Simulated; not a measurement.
Related cells compared by their volume per atom.

Cell A: BeSnN2 (Pna2₁), 16 atoms in the cell; this is a structure built by hand that this text hasn't matched to a measured one, k-point mesh 8×8×6 on the run's own vectors.
```yaml
crystal:
  lattice:
    - [0.00000, 0.00000, 5.10253]
    - [5.48562, 0.00000, 0.00000]
    - [0.00000, 6.22712, 0.00000]
  atoms:
    - { symbol: Sn, position: [0.99693, 0.60416, 0.87801] }
    - { symbol: Sn, position: [0.49693, 0.39584, 0.12199] }
    - { symbol: Sn, position: [0.49693, 0.89584, 0.37801] }
    - { symbol: Sn, position: [0.99693, 0.10416, 0.62199] }
    - { symbol: Be, position: [0.99941, 0.07530, 0.12476] }
    - { symbol: Be, position: [0.49941, 0.92470, 0.87524] }
    - { symbol: Be, position: [0.49941, 0.42470, 0.62476] }
    - { symbol: Be, position: [0.99941, 0.57530, 0.37524] }
    - { symbol: N, position: [0.40574, 0.60507, 0.85061] }
    - { symbol: N, position: [0.90574, 0.39493, 0.14939] }
    - { symbol: N, position: [0.90574, 0.89493, 0.35061] }
    - { symbol: N, position: [0.40574, 0.10507, 0.64939] }
    - { symbol: N, position: [0.34393, 0.55061, 0.40042] }
    - { symbol: N, position: [0.84393, 0.44939, 0.59958] }
    - { symbol: N, position: [0.84393, 0.94939, 0.90042] }
    - { symbol: N, position: [0.34393, 0.05061, 0.09958] }
```

Cell B: BeSnN2 (R-3m), 4 atoms in the cell; this is a structure built by hand that this text hasn't matched to a measured one, k-point mesh 14×14×14 on the run's own vectors.
```xyz
4
Lattice="-1.5200 2.6327 0.0000 -3.0399 0.0000 0.0000 -1.5200 0.8776 4.7880" Properties=species:S:1:pos:R:3 pbc="T T T"
Be    -3.0399     3.5102     4.7880
Sn    -3.0399     1.7551     2.3940
N     -4.5599     2.6327     3.6992
N     -1.5200     0.8776     1.0889
```

Computed with an electronic-structure code (plane waves, PAW), its PAW set soft_1. Each column's cells are at rest at that level. The structures are the rest points that the relaxations reached, not proven lowest. The meshes named are those of the closing points.

Values (Å³):

```json
[
 {"cell": "A", "PBE+D3(BJ)": "10.89", "r2SCAN+D4 (own geometry)": "10.83"},
 {"cell": "B", "PBE+D3(BJ)": "9.58", "r2SCAN+D4 (own geometry)": "9.56"}
]
```

With PBE+D3(BJ) the value of A exceeds that of B by 1.31 Å³. With r2SCAN+D4 (own geometry) the value of A exceeds that of B by 1.27 Å³.

The program is a code for electronic structure.
